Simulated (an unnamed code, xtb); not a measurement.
**Ranking isomers of C3H7P**

8 gas-phase structures of C3H7P, from a drawn sample of its isomers (lower ones may exist). Each was relaxed with GFN2-xTB; where two conformers were screened, the lower at r2SCAN-D4/def2-SVP is listed:

A. `CP1CC1`, a singlet
B. `CC(C)=P`, a singlet
C. `C=CPC`, a singlet
D. `C/C=C\P`, a singlet
E. `[H]/P=C\CC`, a singlet
F. `C1CPC1`, a singlet
G. `C=C(C)P`, a singlet
H. `C[C@@H]1CP1`, a singlet

Q: Which do you expect lowest at r2SCAN-D4/def2-SVP, and how would the others follow?

A: Calculated order at r2SCAN-D4/def2-SVP: H (0.000), A (0.018), B (0.043), F (0.097), E (0.231), C (0.255), G (0.271), D (0.288) eV. Less than 1 kcal/mol parts H and A; A and B; E and C; C and G; G and D, so the order within those pairs means little. CCSD(T)/def2-SVP + ΔMP2/def2-TZVPP after further relaxation puts A lowest instead.

Energies above the lowest of each column, in eV; the last columns are at PBE0-D3(BJ)/def2-SVP geometries and were run for some of them only (a dash: not run or not comparable):

| structure | GFN2-xTB | HF/STO-3G | r2SCAN-D4/def2-SVP | PBE0-D3(BJ)/def2-SVP | CCSD(T)/def2-SVP + ΔMP2/def2-TZVPP |
| --- | --- | --- | --- | --- | --- |
| H | 0.216 | 0.712 | 0.000 | 0.030 | 0.102 |
| A | 0.329 | 0.525 | 0.018 | 0.000 | 0.000 |
| B | 0.351 | 1.390 | 0.043 | 0.159 | 0.101 |
| F | 0.000 | 0.000 | 0.097 | 0.056 | 0.114 |
| E | 0.507 | 1.485 | 0.231 | 0.326 | 0.227 |
| C | 0.679 | 1.080 | 0.255 | 0.333 | – |
| G | 0.488 | 1.203 | 0.271 | – | – |
| D | 0.475 | 1.217 | 0.288 | – | – |

CCSD(T)/def2-SVP + ΔMP2/def2-TZVPP puts A lowest of those it was run on; GFN2-xTB picks F, HF/STO-3G picks F, r2SCAN-D4/def2-SVP picks H. CCSD(T)/def2-SVP + ΔMP2/def2-TZVPP orders those it was run on as A (0.000), B (0.101), H (0.102), F (0.114), E (0.227) eV. Less than 1 kcal/mol parts B and H; H and F, so the order within those pairs means little. Flexible structures stand in one conformer each, not always the lowest. Frequencies (PBE0-D3(BJ)/def2-SVP) were run for A, B, E, F, H alone. The ΔMP2 step shifts differences by up to 0.222 eV, which makes them less sure. ΔMP2 is the change of the MP2 energy from the smaller to the larger basis.

Over these structures GFN2-xTB departs from r2SCAN-D4/def2-SVP by 0.099 eV on average once a common shift is removed. The r2SCAN-D4/def2-SVP energy: about 1.8 s on a shared host (unnamed code).

Hardware for the timed runs behind this: 2 threads of Intel Xeon at 2.7 GHz. The machines were shared, and the unnamed code was a development build.
